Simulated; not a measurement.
# C4H9Cl: ranking of conformers in Python

The task is a ranking of conformers, for C4H9Cl. SMILES: CC(C)CCl.

Computed with an electronic-structure code, driven from Python. Level of theory: Hartree-Fock/6-31G*.

## Step 1: The structure

The script builds its own geometries from the SMILES CC(C)CCl.

No structure file is read: the coordinates are typed or built in the script.

## Step 2: The code

conformers.py reads:

```python
# -*- coding: utf-8 -*-
'''Rank force-field conformers of C4H9Cl by single points.'''

import dft
from rdkit import Chem
from rdkit.Chem import AllChem


def main():
    rd = Chem.AddHs(Chem.MolFromSmiles('CC(C)CCl'))
    ids = list(AllChem.EmbedMultipleConfs(rd, numConfs=20, randomSeed=706, pruneRmsThresh=0.4))
    field = [energy for _, energy in AllChem.MMFFOptimizeMoleculeConfs(rd)]
    distinct = {round(e, 2): i for i, e in zip(ids, field)}
    chosen = sorted(distinct.items())[:4]
    found = []
    for force_field, index in chosen:
        geometry = dft.Crystal.molecule()
        for atom, xyz in zip(rd.GetAtoms(), rd.GetConformer(index).GetPositions()):
            geometry = geometry.atom(atom.GetSymbol(), xyz.round(5).tolist())
        job = (
            geometry.calculation()
            .basis(gaussian='6-31G*')
            .functional('hf')
        )
        found.append(job.run(threads=1, backend='cpu').report['free_energy_ev'])
    print('conformer   MMFF (kcal/mol)   this level (eV)')
    for (force_field, index), e in zip(chosen, found):
        print(f'{index:9d} {force_field - chosen[0][0]:17.2f} {(e - min(found)):17.3f}')


if __name__ == '__main__':
    main()
```

## Step 3: The input behind the calls

The package turns the script's settings into the engine's input (first run):

```yaml
crystal:
  periodic: [false, false, false]
  atoms:
    - { symbol: C, position_ang: [-0.99556, -1.05628, -0.16888] }
    - { symbol: C, position_ang: [-0.0409, -0.01716, 0.42126] }
    - { symbol: C, position_ang: [-0.44416, 1.39208, -0.01561] }
    - { symbol: C, position_ang: [1.4291, -0.32862, 0.10804] }
    - { symbol: Cl, position_ang: [1.81183, -0.30597, -1.63052] }
    - { symbol: H, position_ang: [-2.01903, -0.87692, 0.17809] }
    - { symbol: H, position_ang: [-0.71133, -2.06684, 0.14274] }
    - { symbol: H, position_ang: [-1.00795, -1.02679, -1.26309] }
    - { symbol: H, position_ang: [-0.14752, -0.06151, 1.51329] }
    - { symbol: H, position_ang: [-0.43869, 1.50083, -1.10485] }
    - { symbol: H, position_ang: [-1.45506, 1.62722, 0.33486] }
    - { symbol: H, position_ang: [0.236, 2.13953, 0.40608] }
    - { symbol: H, position_ang: [2.08548, 0.40097, 0.59319] }
    - { symbol: H, position_ang: [1.69778, -1.32053, 0.48542] }
basis:
  gaussian:
    orbitals: "6-31G*"
hamiltonian:
  xc: hf
```

## Step 4: Running it

Command:

```sh
$ python conformers.py
```

The program printed:

```text
conformer   MMFF (kcal/mol)   this level (eV)
        0              0.00             0.021
        2              0.28             0.000
```

Wall time 3.1 s (1 thread of Arm Neoverse V2, shared host); peak memory 0.3 GiB.

## Step 5: Inputs of later runs

The engine's inputs for the other runs:

Run 2, against run 1:

```diff
@@ -4,14 +4,14 @@
-    - { symbol: C, position_ang: [-0.99556, -1.05628, -0.16888] }
-    - { symbol: C, position_ang: [-0.0409, -0.01716, 0.42126] }
-    - { symbol: C, position_ang: [-0.44416, 1.39208, -0.01561] }
-    - { symbol: C, position_ang: [1.4291, -0.32862, 0.10804] }
-    - { symbol: Cl, position_ang: [1.81183, -0.30597, -1.63052] }
-    - { symbol: H, position_ang: [-2.01903, -0.87692, 0.17809] }
-    - { symbol: H, position_ang: [-0.71133, -2.06684, 0.14274] }
-    - { symbol: H, position_ang: [-1.00795, -1.02679, -1.26309] }
-    - { symbol: H, position_ang: [-0.14752, -0.06151, 1.51329] }
-    - { symbol: H, position_ang: [-0.43869, 1.50083, -1.10485] }
-    - { symbol: H, position_ang: [-1.45506, 1.62722, 0.33486] }
-    - { symbol: H, position_ang: [0.236, 2.13953, 0.40608] }
-    - { symbol: H, position_ang: [2.08548, 0.40097, 0.59319] }
-    - { symbol: H, position_ang: [1.69778, -1.32053, 0.48542] }
+    - { symbol: C, position_ang: [-1.27129, -0.76044, -0.05397] }
+    - { symbol: C, position_ang: [-0.05333, 0.05425, 0.38802] }
+    - { symbol: C, position_ang: [-0.05544, 1.4092, -0.3239] }
+    - { symbol: C, position_ang: [1.22697, -0.74463, 0.11691] }
+    - { symbol: Cl, position_ang: [2.66981, 0.04931, 0.79467] }
+    - { symbol: H, position_ang: [-2.19983, -0.22134, 0.16204] }
+    - { symbol: H, position_ang: [-1.24205, -0.96848, -1.12906] }
+    - { symbol: H, position_ang: [-1.31191, -1.71809, 0.47587] }
+    - { symbol: H, position_ang: [-0.14296, 0.23159, 1.46743] }
+    - { symbol: H, position_ang: [0.74906, 2.05581, 0.03942] }
+    - { symbol: H, position_ang: [0.06767, 1.28872, -1.40565] }
+    - { symbol: H, position_ang: [-0.99971, 1.93637, -0.14928] }
+    - { symbol: H, position_ang: [1.16837, -1.73721, 0.57463] }
+    - { symbol: H, position_ang: [1.39466, -0.87506, -0.95713] }
```

## Step 6: The engine's runs

One row for each of the 2 runs:

```csv
run,energy from run 2 (eV),SCF cycles,CPU time (s)
1,0.0214,11,1.3
2,0.0000,11,1.3
```

## Step 7: Summary of results

```
        quantity     value
   runs compared         2
          lowest     run 2
next above it by  0.021 eV
```

The structures are force-field minima, not relaxed at this level. Of those tried, run 2 is lowest; run 1 lies 0.021 eV above it. The conformers keep their force-field geometries.
